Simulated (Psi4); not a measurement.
# SF (Monosulfur monofluoride): UMP2/pcseg-2 (density fitting, density fitting for correlation)

Aim: the adiabatic doublet–quartet gap of SF (Monosulfur monofluoride) at UMP2/pcseg-2 (density fitting, density fitting for correlation), from 2 runs. 

The results are computed with Psi4 1.11.

## Step 1: Starting point

SF has 2 atoms, charge 0, and is taken as a doublet. As SMILES, `F[S]`. The shape is that of a GFN2-xTB optimisation. The run starts from this shape.

Bond lengths: F1–S2 1.627 Å.

## Step 2: A geometry optimisation at UMP2/pcseg-2 (density fitting, density fitting for correlation)

Contents of fs.xyz:

```xyz
2
FS
F      0.000000     0.000000     0.000000
S      0.000000     0.000000     1.626530
```

Contents of run.py:

```python
import psi4

psi4.set_memory(1600000000)
psi4.set_num_threads(1)
psi4.set_output_file('psi4.out', False)

with open('fs.xyz') as f:
    atoms = ''.join(f.readlines()[2:])
molecule = psi4.geometry('0 2\n' + atoms + 'symmetry c1')

options = {'basis': 'pcseg-2', 'reference': 'uhf', 'scf_type': 'df', 'freeze_core': True, 'mp2_type': 'df', 'geom_maxiter': 60}
psi4.set_options(options)

E, wfn = psi4.optimize('mp2', molecule=molecule, return_wfn=True)
print('E =', round(E, 9))
print(molecule.to_string(dtype='xyz', units='Angstrom'))
```

Started as:

```
$ python run.py
```

psi4.out:

```text
Psi4 1.11 release

gradient() will perform analytic gradient computation.
    For method 'MP2', SCF Algorithm Type (re)set to DISK_DF.

   => Loading Basis Set <=

    Name: PCSEG-2
    Role: ORBITAL
    Keyword: BASIS

         ---------------------------------------------------------
                                   SCF
                              UHF Reference
                        1 Threads,   1525 MiB Core
         ---------------------------------------------------------

  ==> Geometry <==

    Molecular point group: c1
    Full point group: C_inf_v

    Geometry (in Angstrom), charge = 0, multiplicity = 2:

       Center              X                  Y                   Z               Mass
    ------------   -----------------  -----------------  -----------------  -----------------
         F            0.000000000000     0.000000000000    -1.020267784509    18.998403162730
         S            0.000000000000     0.000000000000     0.606262215491    31.972071174400

  Running in c1 symmetry.

  Rotational constants: A = ************  B =      0.53469  C =      0.53469 [cm^-1]
  Rotational constants: A = ************  B =  16029.64292  C =  16029.64292 [MHz]
  Nuclear repulsion =   46.849131793744959

  Charge       = 0
  Multiplicity = 2
  Electrons    = 25
  Nalpha       = 13
  Nbeta        = 12

  ==> Algorithm <==

  SCF Algorithm Type is DISK_DF.
  DIIS enabled.
  MOM disabled.
  Fractional occupation disabled.
  Guess Type is SAD.
  Energy threshold   = 1.00e-10
  Density threshold  = 1.00e-10
  Integral threshold = 1.00e-12

  ==> Primary Basis <==

  Basis Set: PCSEG-2
    Blend: PCSEG-2
    Number of shells: 22
    Number of basis functions: 64
    Number of Cartesian functions: 74
    Spherical Harmonics?: true
    Max angular momentum: 3

   => Loading Basis Set <=

    Name: (PCSEG-2 AUX)
    Role: JKFIT
    Keyword: DF_BASIS_SCF

  ==> Integral Setup <==

  ==> DiskDFJK: Density-Fitted J/K Matrices <==

    J tasked:                  Yes
    K tasked:                  Yes
    wK tasked:                  No
    Integrals threads:           1
    Memory [MiB]:             1144
    Algorithm:                Core
    Integral Cache:           SAVE
    Schwarz Cutoff:          1E-12
    Fitting Condition:       1E-10

   => Auxiliary Basis Set <=

  Basis Set: (PCSEG-2 AUX)
    Blend: DEF2-UNIVERSAL-JKFIT
    Number of shells: 63
    Number of basis functions: 205
    Number of Cartesian functions: 248
    Spherical Harmonics?: true
    Max angular momentum: 4

  Minimum eigenvalue in the overlap matrix is 1.3168097287E-02.
  Reciprocal condition number of the overlap matrix is 3.5214892218E-03.
    Using symmetric orthogonalization.

  ==> Pre-Iterations <==

  SCF Guess: Superposition of Atomic Densities via on-the-fly atomic UHF (no occupation information).

   -------------------------
    Irrep   Nso     Nmo
   -------------------------
     A         64      64
   -------------------------
    Total      64      64
   -------------------------

  ==> Iterations <==

                           Total Energy        Delta E     RMS |[F,P]|

   @DF-UHF iter SAD:  -496.36381046393268   -4.96364e+02   0.00000e+00
   @DF-UHF iter   1:  -496.93064262830933   -5.66832e-01   3.98273e-03 DIIS/ADIIS
   @DF-UHF iter   2:  -496.95521332407054   -2.45707e-02   1.85856e-03 DIIS/ADIIS
   @DF-UHF iter   3:  -496.96014866682935   -4.93534e-03   6.74625e-04 DIIS/ADIIS
   @DF-UHF iter   4:  -496.96123058298036   -1.08192e-03   2.02090e-04 DIIS/ADIIS
   @DF-UHF iter   5:  -496.96145460325943   -2.24020e-04   8.03282e-05 DIIS
   @DF-UHF iter   6:  -496.96150436063306   -4.97574e-05   3.50361e-05 DIIS
   @DF-UHF iter   7:  -496.96151552575191   -1.11651e-05   1.29380e-05 DIIS
   @DF-UHF iter   8:  -496.96151718939524   -1.66364e-06   5.32162e-06 DIIS
   @DF-UHF iter   9:  -496.96151747775860   -2.88363e-07   3.07540e-06 DIIS
   @DF-UHF iter  10:  -496.96151760939080   -1.31632e-07   1.09385e-06 DIIS
   @DF-UHF iter  11:  -496.96151762329305   -1.39023e-08   2.87488e-07 DIIS
   @DF-UHF iter  12:  -496.96151762383829   -5.45242e-10   8.64113e-08 DIIS
   @DF-UHF iter  13:  -496.96151762388712   -4.88285e-11   2.64467e-08 DIIS
   @DF-UHF iter  14:  -496.96151762389189   -4.77485e-12   8.00181e-09 DIIS
   @DF-UHF iter  15:  -496.96151762389258   -6.82121e-13   3.42601e-09 DIIS
   @DF-UHF iter  16:  -496.96151762389258    0.00000e+00   1.04988e-09 DIIS
   @DF-UHF iter  17:  -496.96151762389246    1.13687e-13   2.39426e-10 DIIS
   @DF-UHF iter  18:  -496.96151762389235    1.13687e-13   7.81198e-11 DIIS
  Energy and wave function converged.

  ==> Post-Iterations <==

   @Spin Contamination Metric:   1.379650148E-02
   @S^2 Expected:                7.500000000E-01
   @S^2 Observed:                7.637965015E-01
   @S   Expected:                5.000000000E-01
   @S   Observed:                5.000000000E-01

    Orbital Energies [Eh]
    ---------------------

    Alpha Occupied:

       1A    -92.015860     2A    -26.322889     3A     -9.048183
       4A     -6.745190     5A     -6.726891     6A     -6.724051
       7A     -1.626663     8A     -0.984549     9A     -0.720926
      10A     -0.706905    11A     -0.673961    12A     -0.476168
      13A     -0.410205

    Alpha Virtual:

      14A      0.079787    15A      0.328833    16A      0.356379
      17A      0.403913    18A      0.529017    19A      0.581346
      20A      0.599847    21A      0.607961    22A      0.686197
[... 13 lines of this table left out ...]
      62A      8.331541    63A      8.632966    64A     24.684046

    Beta Occupied:

[... 25 lines left out ...]
    Nuclear Repulsion Energy =             46.8491317937449594
[... 26 lines left out ...]
 Dipole X            :         -0.0000000            0.0000000           -0.0000000
[... 53 lines left out ...]
  E_CONVERGENCE                 => 1e-08           !
[... 51 lines left out ...]
  PCG_CONVERGENCE               => (empty)
[... 40 lines left out ...]
	For this residual convergence, default PCG convergence is:     1.00e-07
[... 35 lines left out ...]
	DF-SCS(N)-MP2 Total Energy (a.u.)  :  -497.13185128143022
[... 79 lines left out ...]
	   Step    Total Energy     Delta E     Max Force     RMS Force      Max Disp      RMS Disp   ~
[... 98 lines left out ...]
   @DF-UHF iter   1:  -496.96244789134687    8.84873e-03   9.67235e-05 DIIS
[... 3 lines left out ...]
   @DF-UHF iter   5:  -496.96246597375227   -1.59369e-07   2.17198e-06 DIIS
[... 3 lines left out ...]
   @DF-UHF iter   9:  -496.96246601690893   -4.57817e-10   6.74082e-08 DIIS
[... 3 lines left out ...]
   @DF-UHF iter  13:  -496.96246601696771   -1.70530e-13   3.82199e-10 DIIS
[... 6 lines left out ...]
   @S^2 Expected:                7.500000000E-01
[... 4 lines left out ...]
    Final Occupation by Irrep:
[... 12 lines left out ...]
    Two-Electron Energy =                 238.6345795444544251
[... 26 lines left out ...]
 Dipole Z            :         -0.4231716            0.9690028            0.5458311
[... 70 lines left out ...]
  MAX_MOGRAD_CONVERGENCE        => (empty)
[... 56 lines left out ...]
  R_CONVERGENCE                 => (empty)
[... 50 lines left out ...]
	DF-SCS-MP2 Total Energy (a.u.)     :  -497.33507376161850
[... 74 lines left out ...]
	                                 ==> Convergence Check <==
[... 71 lines left out ...]
                           Total Energy        Delta E     RMS |[F,P]|
[... 4 lines left out ...]
   @DF-UHF iter   3:  -496.96287575079447   -1.10330e-06   6.37692e-06 DIIS
[... 3 lines left out ...]
   @DF-UHF iter   7:  -496.96287593443560   -1.22662e-09   1.90753e-07 DIIS
[... 3 lines left out ...]
   @DF-UHF iter  11:  -496.96287593484317   -1.64846e-12   2.36918e-09 DIIS
[... 3 lines left out ...]
  Energy and wave function converged.
[... 6 lines left out ...]
   @S   Expected:                5.000000000E-01
[... 13 lines left out ...]
    Nuclear Repulsion Energy =             47.5633885873555968
[... 26 lines left out ...]
 Dipole X            :         -0.0000000            0.0000000           -0.0000000
[... 53 lines left out ...]
  E_CONVERGENCE                 => 1e-08           !
[... 51 lines left out ...]
  PCG_CONVERGENCE               => (empty)
[... 40 lines left out ...]
	For this residual convergence, default PCG convergence is:     1.00e-07
[... 35 lines left out ...]
	DF-SCS(N)-MP2 Total Energy (a.u.)  :  -497.13296785555031
[... 79 lines left out ...]
	   Step    Total Energy     Delta E     Max Force     RMS Force      Max Disp      RMS Disp
[... 67 lines left out ...]
   @DF-UHF iter   1:  -496.96285038921457   -3.43241e-04   3.70901e-06 DIIS
[... 3 lines left out ...]
   @DF-UHF iter   5:  -496.96285041596127   -2.32944e-10   8.23960e-08 DIIS
[... 3 lines left out ...]
   @DF-UHF iter   9:  -496.96285041602158   -8.52651e-13   2.42664e-09 DIIS
[... 3 lines left out ...]
  Energy and wave function converged.
[... 6 lines left out ...]
   @S   Expected:                5.000000000E-01
[... 48 lines left out ...]
    Nuclear Repulsion Energy =             47.5456488460163058
[... 26 lines left out ...]
 Dipole X            :         -0.0000000            0.0000000           -0.0000000
[... 53 lines left out ...]
  E_CONVERGENCE                 => 1e-08           !
[... 51 lines left out ...]
  PCG_CONVERGENCE               => (empty)
[... 19 lines left out ...]
  REMP_A                        => (empty)
  RESTRICTED_DOCC               => (empty)
  RESTRICTED_UOCC               => (empty)
  RMS_MOGRAD_CONVERGENCE        => (empty)
  R_CONVERGENCE                 => (empty)
  SCF_TYPE                      => DISK_DF         !
  SCREENING                     => (empty)
  SCS_TYPE                      => (empty)
  SOCC                          => (empty)
  SOS_TYPE                      => (empty)
  TRIPLES_IABC_TYPE             => (empty)
  WFN                           => (empty)
  WFN_TYPE                      => DF-OMP2         !
  WRITER_FILE_LABEL             => (empty)
  ZORA_BASIS_TOLERANCE          => (empty)
  ZORA_NR_DEBUG                 => (empty)
  ZORA_PRUNING_SCHEME           => (empty)
  ZORA_RADIAL_POINTS            => (empty)
  ZORA_SPHERICAL_POINTS         => (empty)

	Warning: cc_lambda option is changed to TRUE
	For this residual convergence, default PCG convergence is:     1.00e-07
	For this energy convergence, default residual convergence is:     3.16e-07

 ==============================================================================
 ==============================================================================
 ==============================================================================

                       DF-MP2

 ==============================================================================
 ==============================================================================
 ==============================================================================

	MO spaces...

	 FC   AOCC   BOCC  AVIR   BVIR   FV
	------------------------------------------
	  6     7     6    51     52     0
	Reading DF integrals from disk ...
	Number of basis functions in the DF-HF basis: 205
	Number of basis functions in the DF-CC basis: 199

	Minimum required memory for amplitudes:      2.92 MB

	Computing DF-MP2 energy using SCF MOs (Canonical DF-MP2)...
	=======================================================================
	Nuclear Repulsion Energy (a.u.)    :    47.54564884601631
	DF-HF Energy (a.u.)                :  -496.96285041602147
	REF Energy (a.u.)                  :  -496.96285041602147
	Alpha-Alpha Contribution (a.u.)    :    -0.05187845579614
	Alpha-Beta Contribution (a.u.)     :    -0.28334764737630
	Beta-Beta Contribution (a.u.)      :    -0.04476821161477
	Scaled_SS Correlation Energy (a.u.):    -0.03221555580364
	Scaled_OS Correlation Energy (a.u.):    -0.34001717685157
	DF-SCS-MP2 Total Energy (a.u.)     :  -497.33508314867669
	DF-SOS-MP2 Total Energy (a.u.)     :  -497.33120235761066
	DF-SCS(N)-MP2 Total Energy (a.u.)  :  -497.13294855066465
	DF-MP2 Correlation Energy (a.u.)   :    -0.37999431478722
	DF-MP2 Total Energy (a.u.)         :  -497.34284473080868
	=======================================================================

	Computing unrelaxed response density matrices...

	Forming independent-pairs...
	Number of alpha independent-pairs:663
	Number of beta independent-pairs :624
	Computing the generalized Fock matrix (GFM)...
	Computing the orbital gradient...
	Forming effective orbital gradient...
	Solving orbital Z-vector equations...

	            PCG Solver
	   ------------------------------
	Iter     RMS Z Vector        RMS Residual
	----    ---------------    ---------------
	  1         5.73e-04         9.50e-04
	  2         5.20e-04         3.21e-04
	  3         2.31e-04         1.72e-04
[... 7 lines of this table left out ...]
	 11         3.36e-08         3.69e-08

	Computing the relaxed PDMs and GFM...

	total time  =          1 seconds =       0.02 minutes

	Forming Gamma^tilde...
	Backtransforming OPDM, TPDM, and GFM to the AO basis...

	total time  =          0 seconds =       0.00 minutes
    Molecular point group: c1
    Full point group: C_inf_v

    Geometry (in Bohr), charge = 0, multiplicity = 2:

       Center              X                  Y                   Z
    ------------   -----------------  -----------------  -----------------
         F            0.000000000000     0.000000000000    -1.899782179227
         S            0.000000000000     0.000000000000     1.128886132070

  -Total gradient:
     Atom            X                  Y                   Z
    ------   -----------------  -----------------  -----------------
       1       -0.000000000000    -0.000000000000    -0.000023680576
       2        0.000000000000     0.000000000000     0.000023680576

    			-----------------------------------------

    			 OPTKING 3.0: for geometry optimizations

    			        with contributions from

    			-----------------------------------------

	                            ===> Fragment 1 <==

	 Z (Atomic Numbers)          Masses                          Geom
	       9.000000            18.998403          0.00000000  0.00000000 -1.89978218
	      16.000000            31.972071          0.00000000  0.00000000  1.12888613

	 - Coordinate -           - BOHR/RAD -       - ANG/DEG -
	 R(1,2)           =         3.028668           1.602702

	        --- Internal Coordinate Step in ANG or DEG, aJ/ANG or AJ/DEG ---
	-------------------------------------------------------------------------------
	           Coordinate      Previous         Force          Change          New
	           ----------      --------        ------          ------        ------
	               R(1,2)       1.60270       -0.00020       -0.00004       1.60266
	-------------------------------------------------------------------------------

	                                 ==> Convergence Check <==

	Measures of convergence in internal coordinates in au.

	Criteria marked as inactive (o), active & met (*), and active & unmet ( ).

	----------------------------------------------------------------------------------------------
	   Step    Total Energy     Delta E     Max Force     RMS Force      Max Disp      RMS Disp
	----------------------------------------------------------------------------------------------
	  Convergence Criteria     1.00e-06 *    3.00e-04 *             o    1.20e-03 *             o
	----------------------------------------------------------------------------------------------
	     4    -497.34284473   -1.82e-07 *    2.37e-05 *    2.37e-05 o    7.73e-05 *    7.73e-05 o  ~
	----------------------------------------------------------------------------------------------

Next Geometry in Ang
	Fragment 1 (Ang)

	    F   0.0000000000   0.0000000000  -1.0053009830
	    S   0.0000000000   0.0000000000   0.5973603631

    Final optimized geometry and variables:
    Molecular point group: c1
    Full point group: C_inf_v

    Geometry (in Angstrom), charge = 0, multiplicity = 2:

    F            0.000000000000     0.000000000000    -1.005321434484
    S            0.000000000000     0.000000000000     0.597380814533

[set-up sections that repeat, and orbital energies of the middle runs, are left out above]
```

The script printed:

```text
Optimizer: Optimization complete!
E = -497.342844731
2
0 2 FS
F                     0.000000000000     0.000000000000    -1.005321434484
S                     0.000000000000     0.000000000000     0.597380814533
```

Run time: 10 s. Hardware: 1 thread of Intel Xeon Platinum 8488C (Sapphire Rapids), shared host; peak memory 0.65 GiB.

The path in brief:

```tsv
step	energy from the first frame kept (eV)	largest force (eV/Å)
0	0.0000	0.7106
1	-0.0076	0.2527
2	-0.0087	0.0178
3	-0.0087	0.0012
```

After the run. Bond lengths: F1–S2 1.603 Å.

(Continued in part 2 of 2.)
